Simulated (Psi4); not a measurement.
# SiH2ClO (SMILES O[SiH]Cl): U-wB97X-3c/vDZP (density fitting, core potential), part 2 of 2

Psi4 1.11. The steps go on from the part before.

## (3) The distorted shape

The input, clh2osi.inp:

```
memory 1600 MB

molecule {
  0 2
  O
  Si 1 1.616642
  Cl 2 2.052688 1 111.51379
  H 1 0.955554 2 121.65762 3 53.88306
  H 2 1.475694 1 106.98264 4 172.31886
  symmetry c1
}

set {
  reference uks
}

e_tot, wfn = energy('wb97x-3c', return_wfn=True)
oeprop(wfn, 'ESP_AT_NUCLEI', 'LOWDIN_CHARGES', title='WB97X-3C')
```

The run is started by

```
psi4 -i clh2osi.inp -o clh2osi.out -n 1
```

clh2osi.out:

```text
Psi4 1.11 release

   => Loading Basis Set <=

    Name: VDZP
    Role: ORBITAL
    Keyword: BASIS

    !!!  WARNING: ECP capability is in beta. Please check occupations closely.  !!!

   => WB97X3C: Empirical Dispersion <=

        a1 =       0.246400
        a2 =       4.737000
       alp =      16.000000
        s6 =       1.000000
        s8 =       0.000000
        s9 =       1.000000
        ga =       3.000000
        gc =       2.000000
        wf =       6.000000

         ---------------------------------------------------------
                                   SCF
                              UKS Reference
                        1 Threads,   1525 MiB Core
         ---------------------------------------------------------

  ==> Geometry <==

    Molecular point group: c1
    Full point group: C1

    Geometry (in Angstrom), charge = 0, multiplicity = 2:

       Center              X                  Y                   Z               Mass
    ------------   -----------------  -----------------  -----------------  -----------------
         O           -0.007270414534     0.822480926369    -1.601389310797    15.994914619570
         SI          -0.007270414534     0.822480926369     0.015252689203    27.976926534650
         CL          -0.007270414534    -1.087194927809     0.768025003594    34.968852682000
         H           -0.664321115161     0.343053688165    -2.102904362406     1.007825032230
         H            1.233796519554     1.494525813477     0.446276257538     1.007825032230

  Running in c1 symmetry.

  Rotational constants: A =      0.77454  B =      0.13863  C =      0.12031 [cm^-1]
  Rotational constants: A =  23220.20718  B =   4156.01960  C =   3606.89225 [MHz]
  Nuclear repulsion =   31.917329475118379

  Charge       = 0
  Multiplicity = 2
  Electrons    = 19
  Nalpha       = 10
  Nbeta        = 9

  ==> Algorithm <==

  SCF Algorithm Type is DF.
  DIIS enabled.
  MOM disabled.
  Fractional occupation disabled.
  Guess Type is SAD.
  Energy threshold   = 1.00e-06
  Density threshold  = 1.00e-06
  Integral threshold = 1.00e-12

  ==> Primary Basis <==

  Basis Set: VDZP
    Blend: VDZP
    Number of shells: 21
    Number of basis functions: 49
    Number of Cartesian functions: 52
    Spherical Harmonics?: true
    Max angular momentum: 2

  Core potential: VDZP
    Number of shells: 12
    Number of ECP primitives: 14
    Number of ECP core electrons: 22
    Max angular momentum: 3

  ==> DFT Potential <==

   => LibXC <=

    Version 7.1.2

   => Composite Functional: WB97X3C <=

    Deriv               =              1
    GGA                 =           TRUE
    Meta                =          FALSE

    Exchange Hybrid     =           TRUE
    MP2 Hybrid          =          FALSE

   => Exchange-Correlation Functionals <=

    1.0000   wB97X-V range-separated functional

   => Exact (HF) Exchange <=

    0.8330            HF,LR [omega = 0.3000]
    0.1670               HF

   => LibXC Density Thresholds  <==

    XC_HYB_GGA_XC_WB97X_V:  1.00E-14

   => Molecular Quadrature <=

    Radial Scheme          =       TREUTLER
    Pruning Scheme         =           NONE
    Nuclear Scheme         =       TREUTLER

    Blocking Scheme        =         OCTREE
    BS radius alpha        =              1
    Pruning alpha          =              1
    Radial Points          =             75
    Spherical Points       =            302
    Total Points           =         109440
    Total Blocks           =            875
    Max Points             =            256
    Max Functions          =             49
    Weights Tolerance      =       1.00E-15

   => Loading Basis Set <=

    Name: (VDZP AUX)
    Role: JKFIT
    Keyword: DF_BASIS_SCF

  ==> Integral Setup <==

  DFHelper Memory: AOs need 0.021 GiB; user supplied 0.964 GiB.
  SCF_SUBTYPE=INCORE selected. In-core MEM_DF algorithm will be used.
  Using in-core AOs.

  ==> MemDFJK: Density-Fitted J/K Matrices <==

    J tasked:                   Yes
    K tasked:                   Yes
    wK tasked:                  Yes
    Omega:                3.000E-01
    Memory [MiB]:               987
    Algorithm:                 Core
    Schwarz Cutoff:           1E-12
    Mask sparsity (%):       0.0000
    Fitting Condition:        1E-10

   => Auxiliary Basis Set <=

  Basis Set: (VDZP AUX)
    Blend: DEF2-UNIVERSAL-JKFIT
    Number of shells: 113
    Number of basis functions: 369
    Number of Cartesian functions: 443
    Spherical Harmonics?: true
    Max angular momentum: 4

  Cached 100.0% of DFT collocation blocks in 0.153 [GiB].

  Minimum eigenvalue in the overlap matrix is 7.6031308032E-03.
  Reciprocal condition number of the overlap matrix is 1.5824887764E-03.
    Using symmetric orthogonalization.

  ==> Pre-Iterations <==

  SCF Guess: Superposition of Atomic Densities via on-the-fly atomic UHF (no occupation information).

   -------------------------
    Irrep   Nso     Nmo
   -------------------------
     A         49      49
   -------------------------
    Total      49      49
   -------------------------

  ==> Iterations <==

                           Total Energy        Delta E     RMS |[F,P]|

   @DF-UKS iter SAD:   -34.19229982531603   -3.41923e+01   0.00000e+00
   @DF-UKS iter   1:   -35.69761432900866   -1.50531e+00   2.07970e-02 ADIIS/DIIS
   @DF-UKS iter   2:   -35.36725452944884    3.30360e-01   2.83421e-02 ADIIS/DIIS
   @DF-UKS iter   3:   -36.23140848401508   -8.64154e-01   1.92782e-03 ADIIS/DIIS
   @DF-UKS iter   4:   -36.24092123697749   -9.51275e-03   7.45522e-04 ADIIS/DIIS
   @DF-UKS iter   5:   -36.24297055397162   -2.04932e-03   2.42225e-04 ADIIS/DIIS
   @DF-UKS iter   6:   -36.24341019025745   -4.39636e-04   9.71190e-05 DIIS
   @DF-UKS iter   7:   -36.24346882809269   -5.86378e-05   3.61515e-05 DIIS
   @DF-UKS iter   8:   -36.24347670385146   -7.87576e-06   1.04773e-05 DIIS
   @DF-UKS iter   9:   -36.24347726027121   -5.56420e-07   3.00215e-06 DIIS
   @DF-UKS iter  10:   -36.24347730200950   -4.17383e-08   6.84345e-07 DIIS
  Energy and wave function converged.

  ==> Post-Iterations <==

   Electrons on quadrature grid:
      Nalpha   =    9.9999951786 ; deviation = -4.821e-06
      Nbeta    =    8.9999957627 ; deviation = -4.237e-06
      Ntotal   =   18.9999909413 ; deviation = -9.059e-06

   @Spin Contamination Metric:   1.940355103E-03
   @S^2 Expected:                7.500000000E-01
   @S^2 Observed:                7.519403551E-01
   @S   Expected:                5.000000000E-01
   @S   Observed:                5.000000000E-01

    Orbital Energies [Eh]
    ---------------------

    Alpha Occupied:

       1A     -1.162555     2A     -0.974200     3A     -0.721710
       4A     -0.599102     5A     -0.538460     6A     -0.516700
       7A     -0.485097     8A     -0.448319     9A     -0.439400
      10A     -0.311306

    Alpha Virtual:

      11A      0.058494    12A      0.082765    13A      0.118084
      14A      0.134342    15A      0.183747    16A      0.220527
      17A      0.259919    18A      0.313929    19A      0.337099
      20A      0.383395    21A      0.387862    22A      0.404986
      23A      0.435236    24A      0.482322    25A      0.533939
      26A      0.562826    27A      0.589343    28A      0.604252
      29A      0.656398    30A      0.726527    31A      0.733005
      32A      0.761639    33A      0.872317    34A      0.952743
      35A      0.957510    36A      1.040938    37A      1.105458
      38A      1.151874    39A      1.233813    40A      1.260294
      41A      1.656704    42A      1.956100    43A      2.028403
      44A      2.052274    45A      2.383785    46A      2.461021
      47A      2.870428    48A      2.953038    49A      3.680366

    Beta Occupied:

       1A     -1.156166     2A     -0.968781     3A     -0.712606
       4A     -0.583924     5A     -0.528393     6A     -0.499498
       7A     -0.472877     8A     -0.439594     9A     -0.436749

    Beta Virtual:

      10A     -0.027716    11A      0.063364    12A      0.091632
      13A      0.125661    14A      0.147400    15A      0.191758
      16A      0.234339    17A      0.274784    18A      0.320717
      19A      0.345124    20A      0.387656    21A      0.390665
      22A      0.414199    23A      0.452738    24A      0.506576
      25A      0.537839    26A      0.579472    27A      0.593617
      28A      0.617407    29A      0.665768    30A      0.733127
      31A      0.740528    32A      0.772554    33A      0.877730
      34A      0.957099    35A      0.963970    36A      1.049930
      37A      1.109279    38A      1.156206    39A      1.243760
      40A      1.269877    41A      1.661778    42A      1.958005
      43A      2.036712    44A      2.060499    45A      2.387120
      46A      2.464989    47A      2.872165    48A      2.955554
      49A      3.681350

    Final Occupation by Irrep:
              A
    DOCC [     9 ]
    SOCC [     1 ]
    NA   [    10 ]
    NB   [     9 ]

  @DF-UKS Final Energy:   -36.24347730200950

   => Energetics <=

    Nuclear Repulsion Energy =             31.9173294751183789
    One-Electron Energy =                -121.5363666578871005
    Two-Electron Energy =                  58.1419050797135597
    DFT Exchange-Correlation Energy =      -4.7618732384063387
    Empirical Dispersion Energy =          -0.0044719605480046
    VV10 Nonlocal Energy =                  0.0000000000000000
    Total Energy =                        -36.2434773020095022

  UHF NO Occupations:
  HONO-2 :    8  A 1.9998342
  HONO-1 :    9  A 1.9993970
  HONO-0 :   10  A 1.0000000
  LUNO+0 :   11  A 0.0006030
  LUNO+1 :   12  A 0.0001658
  LUNO+2 :   13  A 0.0001511
  LUNO+3 :   14  A 0.0000189

Computation Completed

Properties will be evaluated at   0.000000,   0.000000,   0.000000 [a0]

Properties computed using the SCF density matrix

 Multipole Moments:

 ------------------------------------------------------------------------------------
     Multipole            Electronic (a.u.)      Nuclear  (a.u.)        Total (a.u.)
 ------------------------------------------------------------------------------------

 L = 1.  Multiply by 2.5417464519 to convert [e a0] to [Debye]
 Dipole X            :         -1.2250790            0.8425880           -0.3824910
 Dipole Y            :         -4.4858441            4.6336543            0.1478102
 Dipole Z            :         10.6762376          -11.0129047           -0.3366671
 Magnitude           :                                                    0.5305582

 ------------------------------------------------------------------------------------

	total time  =          4 seconds =       0.07 minutes

Properties will be evaluated at   0.000000,   0.000000,   0.000000 [a0]

Properties computed using the WB97X-3C density matrix

 Electrostatic potentials at the nuclear coordinates:
 ---------------------------------------------
   Center     Electrostatic Potential (a.u.)
 ---------------------------------------------
    1  O            -6.748580333925
    2 SI            -1.891437143881
    3 CL            -4.789282745103
    4  H            -0.948483265639
    5  H            -1.096606963230
 ---------------------------------------------
  Lowdin Charges: (a.u.)
   Center  Symbol    Alpha    Beta     Spin     Total
       1     O     3.17588  3.09355  0.08233 -0.26944
       2    SI     2.11938  1.36789  0.75149  0.51273
       3    CL     3.62945  3.53991  0.08955 -0.16936
       4     H     0.49338  0.48727  0.00611  0.01935
       5     H     0.58190  0.51138  0.07052 -0.09328

  Total alpha = 10.00000, Total beta =  9.00000, Total charge =  0.00000

    Psi4 run time: 0:00:03.80
```

It took 4.8 s on 1 thread of AMD EPYC 9R45 (Zen 5), shared host; peak memory 0.39 GiB.

Atomic charges (e):

```csv
atom,Löwdin
O1,-0.269
Si2,+0.513
Cl3,-0.169
H4,+0.019
H5,-0.093
```

## (4) Summary of results

This closing draws on all 2 parts.

At U-wB97X-3c/vDZP (density fitting, core potential):

| quantity | value |
| --- | --- |
| first shape: total energy | -36.24401 Eh |
| first shape: dipole moment | 1.30 D |
| first shape: HOMO energy (highest over α and β) | -8.64 eV |
| first shape: LUMO energy (lowest over α and β) | -0.93 eV |
| first shape: ⟨S²⟩ | 0.752 |
| distorted shape: total energy | -36.24348 Eh |
| distorted shape: dipole moment | 1.35 D |
| distorted shape: HOMO energy (highest over α and β) | -8.47 eV |
| distorted shape: LUMO energy (lowest over α and β) | -0.75 eV |
| distorted shape: ⟨S²⟩ | 0.752 |
| energy change with the atoms displaced | 0.014 eV |

In words: With the atoms displaced the energy rises by 0.01 eV (0.3 kcal/mol). The first shape isn't relaxed at this level, so the change isn't measured from a minimum.
